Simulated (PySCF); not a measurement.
Gas-phase reaction: 4 C4H8 (1-butene) ⇌ C4H2 + 3 C4H10 (n-butane)

Energies from PySCF, thermal terms from the rigid-rotor harmonic-oscillator model, ideal gas at 1 bar. The comparison is the NASA 1993 polynomial table, which mixes measured and estimated data. After a fit of one offset per element over all species, the range-separated, M06-2X, PBE0/def2-QZVP and CCSD(T)/def2-TZVPP enthalpies, where run, lie to one side of the table for C4H2 (+23 kJ/mol): a fault of the table's entry, another state or a shared error of the levels is possible; this was not checked at source. S°(298 K) at PBE0/def2-TZVP differs from the NASA 1993 table for C4H8 (1-butene) (-15 J/mol/K), C4H10 (n-butane) (-9 J/mol/K); whether the harmonic model or the table's entry is off was not settled. † marks an energy on the PBE0/def2-TZVP geometry and frequencies; other levels use their own. MP2 and CCSD(T) freeze the core. 6-31G* has spherical d functions here. All species are closed-shell singlets. B3LYP is the form with VWN-RPA correlation. MP2 isn't extrapolated to the basis-set limit; its ΔH°(298 K) is 34.9 kJ in def2-SVP and 47.2 kJ in def2-TZVPP. CCSD(T) isn't extrapolated to the basis-set limit. The harmonic model lacks anharmonicity and excited electronic states, which grow with temperature; levels with a mode under 35 cm⁻¹ are left out. Internal rotation in C4H8 (1-butene), C4H10 (n-butane) is treated as a harmonic vibration of one conformer, which makes the entropy rough. The table's entry may be an old estimate for C4H2 (not checked at source).

```tsv
level	ΔH°(298 K), kJ	minus table	ΔG°(2500 K), kJ
table	74.8	-	152.3
B3LYP/6-31G*	69.3	-5.5	125.9
CCSD(T)/def2-SVP†	70.0	-4.8	107.8
M06-2X/def2-TZVP†	77.9	3.1	115.7
MP2/def2-SVP†	34.9	-39.9	72.7
MP2/def2-TZVPP†	47.2	-27.6	85.0
PBE/def2-SVP	78.9	4.1	127.2
PBE0/def2-SVP†	83.6	8.8	121.4
PBE0/def2-TZVP	83.0	8.2	120.8
```
